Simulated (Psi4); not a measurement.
# SiH2OF (SMILES O[SiH]F): UCAM-B3LYP/pcseg-1 (sweep point 2)

What is the vertical doublet–quartet gap of SiH2OF at UCAM-B3LYP/pcseg-1 (sweep point 2)? 

The results are computed with Psi4 1.11.

### Step 1. The molecule

SiH2OF: 5 atoms, total charge 0, spin state doublet. As SMILES, `O[SiH]F`. The shape is that of a PBE0-D4/def2-TZVP optimisation. This is one conformer, not always the lowest.

Bond lengths: O1–Si2 1.636 Å, Si2–F3 1.603 Å, O1–H4 0.959 Å, Si2–H5 1.490 Å. Angles: O1–Si2–F3 110.5°, O1–Si2–H5 105.3°, F3–Si2–H5 107.6°, Si2–O1–H4 119.2°.

### Step 2. The energy at UCAM-B3LYP/pcseg-1 (sweep point 2)

File calc.dat:

```
memory 1.6 GB

molecule geom {
  0 2
  O     -0.615200    -0.884600    -0.276300
  Si     0.283900     0.245700     0.493100
  F      0.207000     1.646500    -0.283100
  H     -1.564500    -0.765100    -0.338000
  H      1.688800    -0.242600     0.404400
  symmetry c1
}

set globals {
  reference            uks
  puream               true
  scf_type             pk
  dft_radial_points    99
  dft_spherical_points 590
  maxiter              150
}

e, wfn = energy("cam-b3lyp/pcseg-1", return_wfn=True)
print_variables()
```

Launch:

```sh
$ psi4 -i calc.dat -o calc.out -n 1
```

calc.out, cut to the lines that bear on the results:

```text
[...]
  Running in c1 symmetry.
[...]
  Nuclear repulsion =  110.136766909271230
[...]
  Multiplicity = 2
[...]
  Nalpha       = 17
  Nbeta        = 16
[...]
    Number of basis functions: 56
[...]
   @UKS iter   1:  -465.53941016071815   -4.26040e-01   1.26608e-02 DIIS/ADIIS
[...]
   @UKS iter   9:  -465.71987192282273   -1.48636e-08   4.27095e-07 DIIS
[...]
   @S^2 Observed:                7.517129657E-01
[...]
    Orbital Energies [Eh]
    ---------------------
    Alpha Occupied:
       1A    -66.247718     2A    -24.740815     3A    -19.220215
       4A     -5.414459     5A     -3.778615     6A     -3.777921
       7A     -3.774649     8A     -1.277523     9A     -1.115322
      10A     -0.666285    11A     -0.588776    12A     -0.530569
      13A     -0.522360    14A     -0.483716    15A     -0.457830
      16A     -0.431858    17A     -0.279300
    Alpha Virtual:
      18A      0.052713    19A      0.069855    20A      0.126670
      21A      0.140339    22A      0.189078    23A      0.238631
      24A      0.312997    25A      0.332992    26A      0.495422
[...]
  @UKS Final Energy:  -465.71987192282273
   => Energetics <=
    Nuclear Repulsion Energy =            110.1367669092712305
    One-Electron Energy =                -864.3906156238847416
    Two-Electron Energy =                 319.1426649827247957
    DFT Exchange-Correlation Energy =     -30.6086881909340818
    Empirical Dispersion Energy =           0.0000000000000000
    VV10 Nonlocal Energy =                  0.0000000000000000
    Total Energy =                       -465.7198719228227333
[...]
 Multipole Moments:
 ------------------------------------------------------------------------------------
     Multipole            Electronic (a.u.)      Nuclear  (a.u.)        Total (a.u.)
 ------------------------------------------------------------------------------------
 L = 1.  Multiply by 2.5417464519 to convert [e a0] to [Debye]
 Dipole X            :         -0.3818869           -0.1073695           -0.4892564
 Dipole Y            :          2.6117882           -2.8357947           -0.2240066
 Dipole Z            :          0.0820925            0.2788047            0.3608972
 Magnitude           :                                                    0.6479179
[...]
```

Wall time 9.6 s (1 thread of Intel Xeon Platinum 8488C (Sapphire Rapids), shared host); peak memory 0.64 GiB.

### Step 3. The quartet, same level

File job.in:

```
memory 1.6 GB

molecule system {
  0 4
  O     -0.615200    -0.884600    -0.276300
  Si     0.283900     0.245700     0.493100
  F      0.207000     1.646500    -0.283100
  H     -1.564500    -0.765100    -0.338000
  H      1.688800    -0.242600     0.404400
  symmetry c1
}

set basis pcseg-1
set reference uks
set puream true
set scf_type pk
set dft_radial_points 99
set dft_spherical_points 590
set maxiter 150

E, wfn = energy("cam-b3lyp", return_wfn=True)
print_variables()
```

Launch:

```sh
$ psi4 job.in job.out -n 1
```

job.out, cut to the lines that bear on the results:

```text
[...]
  Running in c1 symmetry.
[...]
  Nuclear repulsion =  110.136766909271230
[...]
  Multiplicity = 4
[...]
  Nalpha       = 18
  Nbeta        = 15
[...]
    Number of basis functions: 56
[...]
   @UKS iter   1:  -465.12921218108022   -1.58417e-02   1.32452e-02 DIIS/ADIIS
[...]
   @UKS iter  19:  -465.40467357067962   -2.93514e-08   6.38971e-07 DIIS
[...]
   @S^2 Observed:                3.753512603E+00
[...]
    Orbital Energies [Eh]
    ---------------------
    Alpha Occupied:
       1A    -66.283734     2A    -24.772711     3A    -19.402635
       4A     -5.453590     5A     -3.818157     6A     -3.817103
       7A     -3.812784     8A     -1.310764     9A     -1.284779
      10A     -0.779101    11A     -0.662972    12A     -0.647671
      13A     -0.609028    14A     -0.552198    15A     -0.545380
      16A     -0.500623    17A     -0.320429    18A     -0.128821
    Alpha Virtual:
      19A      0.034265    20A      0.076743    21A      0.109233
      22A      0.164086    23A      0.206271    24A      0.275675
      25A      0.281283    26A      0.453200    27A      0.524876
[...]
  @UKS Final Energy:  -465.40467357067962
   => Energetics <=
    Nuclear Repulsion Energy =            110.1367669092712305
    One-Electron Energy =                -862.0512627201613896
    Two-Electron Energy =                 317.0436459776930747
    DFT Exchange-Correlation Energy =     -30.5338237374825638
    Empirical Dispersion Energy =           0.0000000000000000
    VV10 Nonlocal Energy =                  0.0000000000000000
    Total Energy =                       -465.4046735706796198
[...]
 Multipole Moments:
 ------------------------------------------------------------------------------------
     Multipole            Electronic (a.u.)      Nuclear  (a.u.)        Total (a.u.)
 ------------------------------------------------------------------------------------
 L = 1.  Multiply by 2.5417464519 to convert [e a0] to [Debye]
 Dipole X            :          0.6066184           -0.1073695            0.4992489
 Dipole Y            :          2.3226941           -2.8357947           -0.5131006
 Dipole Z            :          0.0548394            0.2788047            0.3336441
 Magnitude           :                                                    0.7898355
[...]
```

Wall time 17 s (1 thread of Intel Xeon Platinum 8488C (Sapphire Rapids), shared host); peak memory 0.64 GiB.

### Step 4. Outcome

Level: UCAM-B3LYP/pcseg-1 (sweep point 2).

```
                                        quantity          value
                           doublet: total energy  -465.71987 Eh
                          doublet: dipole moment         1.65 D
     doublet: HOMO energy (highest over α and β)       -7.60 eV
      doublet: LUMO energy (lowest over α and β)       -1.51 eV
                                   doublet: ⟨S²⟩          0.752
                           quartet: total energy  -465.40467 Eh
                          quartet: dipole moment         2.01 D
     quartet: HOMO energy (highest over α and β)       -3.51 eV
                                   quartet: ⟨S²⟩          3.754
vertical energy of the quartet above the doublet       8.577 eV
```

What this shows: At this shape the quartet lies 8.58 eV (198 kcal/mol) above the doublet.
